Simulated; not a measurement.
The input, for the program:

```yaml
crystal:
  periodic: [false, false, false]
  atoms:
    - {symbol: Si, position_ang: [0.803271, 0.000000, 0.843914]}
    - {symbol: Al, position_ang: [-0.846740, 0.000000, -0.806096]}
    - {symbol: H, position_ang: [0.283829, 0.000000, -1.936665]}
basis:
  gaussian: {orbitals: 6-31G}
magnetization: {spin_polarized: false, initial_magnetization: 2}
hamiltonian: {xc: {name: PBE}}
correlation: {method: ccsd, electrons: all}
scf: {omitted_lower_state_checks: [cluster_reference]}
```

```sh
$ dft run in.yaml --threads 1 --pin off --events-out ev --progress --plain --max-ram 2393MiB
```

Log:

```
these checks for a lower state are left out or cut short: cluster_reference
310 factors; integrals over basis functions are off by at most 1.5e-4 eV
mean field evaluation 1: about -14477.4157 eV, gradient 1.0e1 eV
mean field evaluation 2: about -14477.4123 eV, gradient 1.0e1 eV
mean field evaluation 4: about -14476.4210 eV, gradient 1.4e1 eV
mean field evaluation 8: about -14478.1647 eV, gradient 5.9e-2 eV
mean field evaluation 16: about -14478.1647 eV, gradient 9.0e-6 eV
mean field evaluation 32: about -14476.6869 eV, gradient 3.0e0 eV
mean field evaluation 64: about -14478.1604 eV, gradient 2.5e-1 eV
mean field -14478.16474141 eV, -532.0627405944 hartree, gradient 1.3e-6 eV, S^2 2.000000; 8 other end points of the search recorded, 0 dependent functions left out
reference -14455.66471584 eV, -531.2358799056 hartree; 15, 13 occupied and 13, 15 virtual orbitals, 310 factors
second order -2.43928225 eV of doubles, -0.38011466 eV of singles
cycle   1  -3.00071249 eV  change   -1.8e-1 eV  update   7.7e-2
cycle   2  -3.17800519 eV  change   -1.8e-1 eV  update   3.2e-2
cycle   3  -3.22251386 eV  change   -4.5e-2 eV  update   1.7e-2
cycle   4  -3.22657319 eV  change   -4.1e-3 eV  update   9.0e-3
cycle   5  -3.22894884 eV  change   -2.4e-3 eV  update   5.4e-3
cycle   6  -3.22854676 eV  change    4.0e-4 eV  update   3.4e-3
cycle   7  -3.22976805 eV  change   -1.2e-3 eV  update   2.2e-3
cycle   8  -3.23016745 eV  change   -4.0e-4 eV  update   1.2e-3
cycle   9  -3.22991621 eV  change    2.5e-4 eV  update   5.6e-4
cycle  10  -3.23008076 eV  change   -1.6e-4 eV  update   2.8e-4
cycle  11  -3.23002083 eV  change    6.0e-5 eV  update   1.4e-4
cycle  12  -3.23003882 eV  change   -1.8e-5 eV  update   7.2e-5
cycle  13  -3.23000748 eV  change    3.1e-5 eV  update   3.7e-5
cycle  14  -3.23001854 eV  change   -1.1e-5 eV  update   2.2e-5
Total energy: -14458.89473438 eV, -531.3545808975 hartree
Checks for a lower state left out: cluster_reference
```

Ran on 1 thread of Arm Neoverse V1, shared host: 3.6 s wall, 0.16 GiB peak host memory.
